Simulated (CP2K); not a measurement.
# H3NO (hydroxylamine): PBE/DZVP-MOLOPT-SR-GTH (core potential), part 2 of 2

CP2K 2026.2.

## Step 3: The triplet, same level

File qs.inp:

```
&GLOBAL
   PROJECT_NAME qs
   RUN_TYPE ENERGY
   PRINT_LEVEL MEDIUM
&END GLOBAL
&FORCE_EVAL
   METHOD QUICKSTEP
   &DFT
      BASIS_SET_FILE_NAME BASIS_MOLOPT
      POTENTIAL_FILE_NAME GTH_POTENTIALS
      MULTIPLICITY 3
      UKS T
      &QS
         METHOD GPW
         EPS_DEFAULT 1.0E-10
      &END QS
      &MGRID
         CUTOFF 400
         REL_CUTOFF 50
         NGRIDS 4
      &END MGRID
      &POISSON
         PERIODIC NONE
         POISSON_SOLVER MULTIPOLE
      &END POISSON
      &SCF
         SCF_GUESS ATOMIC
         EPS_SCF 1.0E-06
         MAX_SCF 150
         ADDED_MOS 10
         &DIAGONALIZATION
            ALGORITHM STANDARD
         &END DIAGONALIZATION
         &MIXING
            METHOD BROYDEN_MIXING
            ALPHA 0.4
            NBUFFER 8
         &END MIXING
      &END SCF
      &XC
         &XC_FUNCTIONAL PBE
         &END XC_FUNCTIONAL
      &END XC
      &PRINT
         &MOMENTS
            PERIODIC F
            REFERENCE COM
            MAX_MOMENT 1
         &END MOMENTS
         &MO ON
            ENERGIES T
            OCCUPATION_NUMBERS T
            NDIGITS 6
            &EACH
               QS_SCF 0
            &END EACH
            ADD_LAST NUMERIC
         &END MO
         &HIRSHFELD OFF
         &END HIRSHFELD
      &END PRINT
   &END DFT
   &SUBSYS
      &CELL
         ABC 9.2 9.2 8
         PERIODIC NONE
      &END CELL
      &COORD
         N     -0.165120    -0.361290    -0.321170
         O      0.364460     0.666040     0.508060
         H     -0.162690    -1.190020     0.266770
         H     -1.141650    -0.109840    -0.446210
         H      1.105010     0.995100    -0.007440
      &END COORD
      &TOPOLOGY
         &CENTER_COORDINATES
         &END CENTER_COORDINATES
      &END TOPOLOGY
      &KIND N
         BASIS_SET DZVP-MOLOPT-SR-GTH-q5
         POTENTIAL GTH-PBE-q5
      &END KIND
      &KIND O
         BASIS_SET DZVP-MOLOPT-SR-GTH-q6
         POTENTIAL GTH-PBE-q6
      &END KIND
      &KIND H
         BASIS_SET DZVP-MOLOPT-SR-GTH-q1
         POTENTIAL GTH-PBE-q1
      &END KIND
   &END SUBSYS
&END FORCE_EVAL
```

Command:

```
OMP_NUM_THREADS=1 cp2k.psmp qs.inp > qs.out
```

Standard output:

```text
CP2K| version string:                                       CP2K version 2026.2
 CP2K| Input file name                                                    qs.inp

 GLOBAL| Basis set file name                                        BASIS_MOLOPT
 GLOBAL| Potential file name                                      GTH_POTENTIALS
 GLOBAL| Coordinate file name                                      __STD_INPUT__
 GLOBAL| Method name                                                        CP2K
 GLOBAL| Project name                                                         qs
 GLOBAL| Run type                                                         ENERGY
 GLOBAL| FFT library                                                       FFTW3
 GLOBAL| Diagonalization library                                       ScaLAPACK
 GLOBAL| Global print level                                               MEDIUM
 GLOBAL| Total number of message passing processes                             1
 GLOBAL| Number of threads for this process                                    1
 GLOBAL| CPU model name                                                  UNKNOWN

 CELL| Volume [angstrom^3]:                                           677.120000
 CELL| Vector a [angstrom]:       9.200     0.000     0.000   |a| =     9.200000
 CELL| Vector b [angstrom]:       0.000     9.200     0.000   |b| =     9.200000
 CELL| Vector c [angstrom]:       0.000     0.000     8.000   |c| =     8.000000
 CELL| Angle (b,c), alpha [degree]:                                    90.000000
 CELL| Angle (a,c), beta  [degree]:                                    90.000000
 CELL| Angle (a,b), gamma [degree]:                                    90.000000
 CELL| Numerically orthorhombic:                                             YES
 CELL| Periodicity                                                          NONE

 GENERATE|  Preliminary Number of Bonds generated:                             0
 GENERATE|  Achieved consistency in connectivity generation.

 PW_GRID| Information for grid number                                          1
 PW_GRID| Cutoff [a.u.]                                                     37.6
 PW_GRID| spherical cutoff:                                                   NO
 PW_GRID|   Bounds   1              0      49                Points:          50
 PW_GRID|   Bounds   2              0      49                Points:          50
 PW_GRID|   Bounds   3              0      49                Points:          50
 PW_GRID| Volume element (a.u.^3)  0.3656E-01     Volume (a.u.^3)      4569.4323
 PW_GRID| Grid span                                                    HALFSPACE

 DFT| Spin unrestricted (spin-polarized) Kohn-Sham calculation               UKS
 DFT| Multiplicity                                                             3
 DFT| Number of spin states                                                    2
 DFT| Charge                                                                   0
 DFT| Self-interaction correction (SIC)                                       NO
 DFT| Cutoffs: density                                              1.000000E-10
 DFT|          gradient                                             1.000000E-10
 DFT|          tau                                                  1.000000E-10
 DFT|          cutoff_smoothing_range                               0.000000E+00
 DFT| XC density smoothing                                                  NONE
 DFT| XC derivatives                                                          PW

 FUNCTIONAL| PBE:

 QS| Method:                                                                 GPW
 QS| Density plane wave grid type                        NON-SPHERICAL FULLSPACE
 QS| Number of grid levels:                                                    4
 QS| Density cutoff [a.u.]:                                                200.0
 QS| Multi grid cutoff [a.u.]: 1) grid level                               200.0
 QS|                           2) grid level                                66.7
 QS|                           3) grid level                                22.2
 QS|                           4) grid level                                 7.4
 QS| Grid level progression factor:                                          3.0
 QS| Relative density cutoff [a.u.]:                                        25.0
 QS| Interaction thresholds: eps_pgf_orb:                                1.0E-05
 QS|                         eps_filter_matrix:                          0.0E+00
 QS|                         eps_core_charge:                            1.0E-12
 QS|                         eps_rho_gspace:                             1.0E-10
 QS|                         eps_rho_rspace:                             1.0E-10
 QS|                         eps_gvg_rspace:                             1.0E-05
 QS|                         eps_ppl:                                    1.0E-02
 QS|                         eps_ppnl:                                   1.0E-07

 ATOMIC KIND INFORMATION

  1. Atomic kind: N                                     Number of atoms:       1

     Orbital Basis Set                                     DZVP-MOLOPT-SR-GTH-q5

       Number of orbital shell sets:                                           1
       Number of orbital shells:                                               5
       Number of primitive Cartesian functions:                                5
[... 145 lines left out ...]
  Decoupling Energy:                                              -0.0000005024
[... 5 lines left out ...]
  Decoupling Energy:                                               0.0000099908
[... 5 lines left out ...]
  Decoupling Energy:                                               0.0001014569
[... 5 lines left out ...]
  Decoupling Energy:                                               0.0001336588
[... 5 lines left out ...]
  Decoupling Energy:                                               0.0001408113
[... 5 lines left out ...]
  Decoupling Energy:                                               0.0001410831
[... 5 lines left out ...]
  Decoupling Energy:                                               0.0001408995
[... 5 lines left out ...]
  Decoupling Energy:                                               0.0001407455
[... 5 lines left out ...]
  Decoupling Energy:                                               0.0001406882
[... 5 lines left out ...]
  Decoupling Energy:                                               0.0001406949
[... 5 lines left out ...]
  Decoupling Energy:                                               0.0001406910
[... 5 lines left out ...]
  Decoupling Energy:                                               0.0001407019
[... 5 lines left out ...]
  Decoupling Energy:                                               0.0001407425
[... 5 lines left out ...]
  Decoupling Energy:                                               0.0001407042
[... 5 lines left out ...]
  Decoupling Energy:                                               0.0001407132
[... 5 lines left out ...]
  Decoupling Energy:                                               0.0001407138
[... 5 lines left out ...]
  Decoupling Energy:                                               0.0001407168
[... 5 lines left out ...]
  Decoupling Energy:                                               0.0001407275
[... 5 lines left out ...]
  Decoupling Energy:                                               0.0001407357
[... 5 lines left out ...]
  Decoupling Energy:                                               0.0001407271
[... 5 lines left out ...]
  Decoupling Energy:                                               0.0001407090
[... 5 lines left out ...]
  Decoupling Energy:                                               0.0001407180
[... 5 lines left out ...]
  Decoupling Energy:                                               0.0001407186
[... 5 lines left out ...]
  Decoupling Energy:                                               0.0001407192
[... 5 lines left out ...]
  Decoupling Energy:                                               0.0001407191
[... 5 lines left out ...]
  Decoupling Energy:                                               0.0001407193
[... 5 lines left out ...]
  Decoupling Energy:                                               0.0001407199
[... 5 lines left out ...]
  Decoupling Energy:                                               0.0001407174
[... 5 lines left out ...]
  Decoupling Energy:                                               0.0001407132
[... 5 lines left out ...]
  Decoupling Energy:                                               0.0001407170
    88 Broy./Diag. 0.40E+00    1.7     0.00006775       -27.4575188720  1.01E-05
  Decoupling Energy:                                               0.0001407172
    89 Broy./Diag. 0.40E+00    1.6     0.00006288       -27.4575183038  5.68E-07
  Decoupling Energy:                                               0.0001407171
    90 Broy./Diag. 0.40E+00    1.6     0.00000120       -27.4575168200  1.48E-06
  Decoupling Energy:                                               0.0001407171
    91 Broy./Diag. 0.40E+00    1.6     0.00001224       -27.4575170509 -2.31E-07
  Decoupling Energy:                                               0.0001407176
    92 Broy./Diag. 0.40E+00    1.6     0.00002123       -27.4575176346 -5.84E-07
  Decoupling Energy:                                               0.0001407174
    93 Broy./Diag. 0.40E+00    1.6     0.00000365       -27.4575185661 -9.32E-07
  Decoupling Energy:                                               0.0001407169
    94 Broy./Diag. 0.40E+00    1.6     0.00000732       -27.4575184171  1.49E-07
  Decoupling Energy:                                               0.0001407165
    95 Broy./Diag. 0.40E+00    1.6     0.00000913       -27.4575177916  6.26E-07
  Decoupling Energy:                                               0.0001407162
    96 Broy./Diag. 0.40E+00    1.6     0.00000030       -27.4575173466  4.45E-07

  *** SCF run converged in    96 steps ***

  Electronic density on regular grids:        -13.9999999995        0.0000000005
  Core density on regular grids:               13.9999999995       -0.0000000005
  Total charge density on r-space grids:       -0.0000000000
  Total charge density g-space grids:          -0.0000000000

  Overlap energy of the core charge distribution:               0.00000019653876
  Self energy of the core charge distribution:                -70.60824779535244
  Core Hamiltonian energy:                                     21.02139402245146
  Hartree energy:                                              29.24265034354818
  Exchange-correlation energy:                                 -7.11331411382686

  Total energy:                                               -27.45751734664090

 MO| ALPHA EIGENVALUES AND OCCUPATION NUMBERS
 MO|
 MO|  Index      Eigenvalue [a.u.]        Eigenvalue [eV]             Occupation
 MO|      1              -0.983446             -26.760929               1.000000
 MO|      2              -0.770864             -20.976269               1.000000
 MO|      3              -0.487262             -13.259074               1.000000
[... 14 lines of this table left out ...]
 MO|     18               0.564724              15.366917               0.000000
 MO| Sum:                                                               8.000000
 MO| E(Fermi):            0.013200 a.u.          0.359192 eV
 MO| Band gap:            0.092900 a.u.          2.527929 eV

 MO| BETA EIGENVALUES AND OCCUPATION NUMBERS
 MO|
 MO|  Index      Eigenvalue [a.u.]        Eigenvalue [eV]             Occupation
 MO|      1              -0.939058             -25.553074               1.000000
 MO|      2              -0.729852             -19.860283               1.000000
 MO|      3              -0.466295             -12.688527               1.000000
[... 12 lines of this table left out ...]
 MO|     16               0.494432              13.454171               0.000000
 MO| Sum:                                                               6.000000
 MO| E(Fermi):           -0.223108 a.u.         -6.071069 eV
 MO| Band gap:            0.021182 a.u.          0.576399 eV

  Integrated spin density:                                          1.9999999999
  Integrated absolute spin density:                                 2.0245030595
  Ideal and single determinant S**2 :                    2.000000       2.004377

 !-----------------------------------------------------------------------------!
                     Mulliken Population Analysis

 #  Atom  Element  Kind  Atomic population (alpha,beta) Net charge  Spin moment
       1     N        1         3.248277     1.901749    -0.150026     1.346528
       2     O        2         3.369843     2.853817    -0.223660     0.516026
       3     H        3         0.455265     0.423067     0.121668     0.032199
       4     H        3         0.455231     0.423694     0.121074     0.031537
       5     H        3         0.471383     0.397673     0.130944     0.073710
 # Total charge and spin        8.000000     6.000000    -0.000000     2.000000

 !-----------------------------------------------------------------------------!

 ELECTRIC/MAGNETIC MOMENTS
  Reference Point [Bohr]              8.91715935      9.17948609      7.69737661
  Charges
    Electronic=    -14.00000000    Core=    14.00000000    Total=     0.00000000
  Dipoles are based on the traditional operator.
  Dipole moment [Debye]
    X= -0.6534859E+00 Y= -0.9822439E+00 Z= -0.5782492E+00  Total=      1.3138565

 ENERGY| Total FORCE_EVAL ( QS ) energy [hartree]            -27.457517346640898

 MEMORY| Estimated peak process memory [MiB]                                1683

 -------------------------------------------------------------------------------
 ----                             MULTIGRID INFO                            ----
 -------------------------------------------------------------------------------
 count for grid        1:          10897          cutoff [a.u.]          200.00
 count for grid        2:           3736          cutoff [a.u.]           66.67
 count for grid        3:           2229          cutoff [a.u.]           22.22
 count for grid        4:            654          cutoff [a.u.]            7.41
 total gridlevel count  :          17516

 -------------------------------------------------------------------------------
 -                                                                             -
 -                                T I M I N G                                  -
 -                                                                             -
 -------------------------------------------------------------------------------
 SUBROUTINE                       CALLS  ASD         SELF TIME        TOTAL TIME
                                MAXIMUM       AVERAGE  MAXIMUM  AVERAGE  MAXIMUM
 CP2K                                 1  1.0    0.080    0.080  150.792  150.792
 qs_energies                          1  2.0    0.000    0.000  150.319  150.319
 scf_env_do_scf                       1  3.0    0.000    0.000  149.819  149.819
 scf_env_do_scf_inner_loop           96  4.0    0.007    0.007  149.819  149.819
 qs_ks_update_qs_env                 96  5.0    0.001    0.001  102.634  102.634
 rebuild_ks_matrix                   96  6.0    0.000    0.000  102.628  102.628
 qs_ks_build_kohn_sham_matrix        96  7.0    0.010    0.010  102.628  102.628
 qs_vxc_create                       96  8.0    0.002    0.002   84.378   84.378
 xc_vxc_pw_create                    96  9.0    1.459    1.459   84.376   84.376
 fft_wrap_pw1pw2                   3369 10.1    0.049    0.049   70.440   70.440
 fft_wrap_pw1pw2_200               2211 11.5    0.520    0.520   68.518   68.518
 xc_rho_set_and_dset_create          96 10.0    1.337    1.337   51.449   51.449
 fft3d_s                           3370 12.1   42.839   42.839   42.852   42.852
 xc_pw_derive                      1152 11.0    0.011    0.011   41.367   41.367
 xc_functional_eval                  96 11.0    0.001    0.001   33.076   33.076
 -------------------------------------------------------------------------------

 -------------------------------------------------------------------------------
```

Wall time 2.5 min (1 thread of Arm Neoverse V2, shared host); peak memory 1.6 GiB.

## Step 4: What came out

The summary covers parts 1 to 2.

At PBE/DZVP-MOLOPT-SR-GTH (core potential):

| quantity | value |
| --- | --- |
| singlet: total energy | -27.69748 Eh |
| singlet: dipole moment | 0.57 D |
| singlet: HOMO energy | -5.81 eV |
| singlet: LUMO energy | 1.19 eV |
| singlet: HOMO–LUMO gap | 7.00 eV |
| triplet: total energy | -27.45752 Eh |
| triplet: dipole moment | 1.31 D |
| triplet: HOMO energy (highest over α and β) | 0.36 eV |
| triplet: ⟨S²⟩ | 2.004 |
| vertical energy of the triplet above the singlet | 6.530 eV |

**Reading.** At this shape the triplet lies 6.53 eV (630 kJ/mol) above the singlet.
